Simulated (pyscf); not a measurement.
`[OH][BH][O][SiH3]` → `[O]=[B][OH]` + `[SiH4]`, an elimination (singlet surface; B–H, O–Si broken, H–Si formed). PySCF, gas phase, ωB97X-D3(BJ)/def2-SVP geometries. MP2 and CC: frozen core, UHF for open shells. ΔMP2 is the change of the MP2 total energy from the triple- to the quadruple-zeta basis. Energies in kcal/mol from the reactant's lowest minimum found.

Small-basis levels: PySCF, no dispersion term, spherical d functions. AM1 to PM7: differences of heats of formation from MOPAC, which are fitted to 298 K values and so differ in kind from electronic energies by zero-point and thermal terms. Cost: rough CPU time at the saddle relative to B3LYP/6-31G*, from one job on a shared machine.

```csv
level,barrier,reaction energy,cost
HF/3-21G,89.3,+56.8,0.06
MP2/6-31G*,60.9,+42.3,0.1
BP86/6-31G*,51.4,+39.1,1
B3LYP/3-21G,71.0,+47.1,0.7
B3LYP/LANL2DZ,63.0,+32.7,0.7
PBE/def2-SVP,48.5,+39.1,2
B3LYP/def2-SVP,55.4,+39.7,1
AM1,60.6,+34.6,–
PM6,60.3,+47.3,–
CCSD(T)/def2-TZVPP + ΔMP2(QZVPP),57.8,+45.5,–
```

Against the last row the barrier runs from -9.3 (PBE/def2-SVP) to +31.5 kcal/mol (HF/3-21G); B3LYP/def2-SVP happens to lie closest here (2.3 kcal/mol apart). CCSD(T)/def2-TZVPP + ΔMP2(QZVPP) has limits of its own. One saddle was located; it need not be the lowest between these sides. The CCSD(T) − MP2 part came from the unnamed code, without density fitting, on the same reference.
